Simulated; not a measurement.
Born–Oppenheimer molecular dynamics of H2O2Si (5 atoms, charge 0, multiplicity 1). It starts at the highest image of a converged band. Of that band: Neighbouring images differ by up to 1.7 eV, so the band resolves the path poorly. A vibrational analysis at the climbing image gives one clearly imaginary mode, 1381i cm⁻¹: a first-order saddle point.

These are results of an electronic-structure code, RKS B3LYP/def2-SVP, not measurements.

```yaml
ensemble: NVE (velocity Verlet)
time_step: 0.5 fs
steps_asked: 200
starting_velocities_drawn_for: 100 K
seed: 12436
```

First frame:

```xyz
5
Properties=species:S:1:pos:R:3
O -1.404 -0.232 -0.165
Si 0.172 -0.342 0.295
O 1.340 0.606 -0.195
H -1.651 0.470 -0.790
H 1.593 -0.577 0.813
```

Question: What does the run give?

Answer: All steps were run.

```json
{
 "steps done": "200",
 "time covered": "100 fs",
 "mean temperature over the second half": "2703 K",
 "spread of the potential energy over the second half": "93.1 meV per atom",
 "mean potential energy of the second half above the start": "-202.0 meV per atom"
}
```

The conserved energy stayed within 0.6 meV per atom of its start (net change -0.21 meV per atom), so the integration is sound. The system heated up, since it started high on the potential surface and ran downhill. A run of 0.1 ps of so small a system gives no equilibrium averages. The orbitals stay closed-shell, which can raise the energy where a bond breaks towards radicals; this wasn't checked here.

Question: What happens to the structure?

Answer: The step under study would form Si2–H5 and break O3–H5. These pairs go: Si2–H5 1.53 → 1.37 Å, O3–H5 1.57 → 1.94 Å. In the last frame they stand as after the step (other bonds may differ from the relaxed reactants and products). These pairs come and go: their bonding changes 4 times, last at 94 of 100 fs, so the outcome isn't settled. It ends as one piece, H2O2Si. Pairs count as bonded within 1.25 times the sum of covalent radii (0.12 Å more for H–H). Another seed would give other details.

Question: How do temperature and energy run in time?

Answer: 
| time (fs) | T (K) | potential energy less start (eV) | conserved less start (meV/atom) |
| --- | --- | --- | --- |
| 0.0 | 100 | 0.000 | 0.00 |
| 8.0 | 169 | -0.026 | 0.04 |
| 16.0 | 2947 | -1.105 | -0.08 |
| 24.0 | 4326 | -1.640 | -0.26 |
| 32.0 | 863 | -0.295 | 0.06 |
| 40.0 | 4170 | -1.580 | -0.42 |
| 48.0 | 3435 | -1.295 | -0.27 |
| 56.0 | 1357 | -0.488 | -0.23 |
| 64.0 | 2919 | -1.093 | -0.04 |
| 72.0 | 4247 | -1.609 | -0.26 |
| 80.0 | 1535 | -0.556 | 0.03 |
| 88.0 | 4365 | -1.656 | -0.49 |
| 96.0 | 2143 | -0.793 | -0.09 |

The run took 3.1 min on 1 thread of Arm Neoverse V2, on a shared host, peak memory 0.097 GiB.
